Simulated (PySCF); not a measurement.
Theory: core-valence-separated Tamm–Dancoff BHandHLYP/aug-pcX-1 (pcseg-1 on H) in PySCF, non-relativistic, gas phase, PBE0-D3(BJ)/def2-SVP geometry. No empirical shift is added; at this level the pattern usually sits a few eV under experiment.

Main lines of an unknown, eV (oscillator strength): C K: 285.9 (0.019), 285.9 (0.018), 286.1 (0.045), 286.6 (0.019), 286.7 (0.024); F K: 685.4 (0.025), 686.4 (0.009), 687.1 (0.003), 687.5 (0.007), 688.1 (0.003). Listed: the first five lines at most of each edge with a tenth or more of its strongest line's intensity; roots within 0.03 eV on the same or equivalent atoms are summed. Only the lowest roots were sought, and the top ones are left out.

Task: Which candidate gives them?
A. `C=C(C)CF`
B. `FCCC=C`
C. `FCC1CC1`
D. `CC/C=C/F`

Result: C. 

- `FCC1CC1`: C K: 285.9 (0.019), 285.9 (0.018), 286.1 (0.045), 286.6 (0.019), 286.7 (0.024); F K: 685.4 (0.025), 686.4 (0.009), 687.1 (0.003), 687.5 (0.007), 688.1 (0.003). First C line listed at 285.9 eV, hole on the three-membered-ring carbon; first F line listed at 685.4 eV, hole on the alkyl fluorine.
- `C=C(C)CF`: C K: 282.7 (0.057), 283.0 (0.065), 285.6 (0.009), 285.7 (0.009), 285.7 (0.010); F K: 685.5 (0.025), 686.7 (0.008), 687.5 (0.004), 687.7 (0.009). First C line listed at 282.7 eV, hole on the terminal =CH2 carbon (1s→π*); first F line listed at 685.5 eV, hole on the alkyl fluorine.
- `CC/C=C/F`: C K: 283.0 (0.060), 284.8 (0.068), 285.4 (0.008), 285.8 (0.013), 286.0 (0.019); F K: 686.1 (0.010), 686.4 (0.017), 687.4 (0.016), 687.7 (0.002), 688.4 (0.005). First C line listed at 283.0 eV, hole on the alkene CH carbon (1s→π*); first F line listed at 686.1 eV, hole on the vinyl fluorine.
- `C=CCCF`: C K: 282.6 (0.053), 282.7 (0.069), 285.7 (0.009), 285.7 (0.009), 286.0 (0.016); F K: 685.4 (0.025), 686.5 (0.009), 687.2 (0.003), 687.4 (0.004). First C line listed at 282.6 eV, hole on the terminal =CH2 carbon (1s→π*); first F line listed at 685.4 eV, hole on the alkyl fluorine.

One conformer each; other structures than these candidates weren't tested.

The values belong to the conformer `[F:1][CH2:2][CH:3]1[CH2:4][CH2:5]1`: F1–C2–C3–C4 -150°.

Timing: 4 timed runs behind this (inputs of 12 atoms) took 10 to 34 s of wall time each, on one thread of Arm Neoverse V2 (where recorded). Some hosts were shared, so the times are rough.
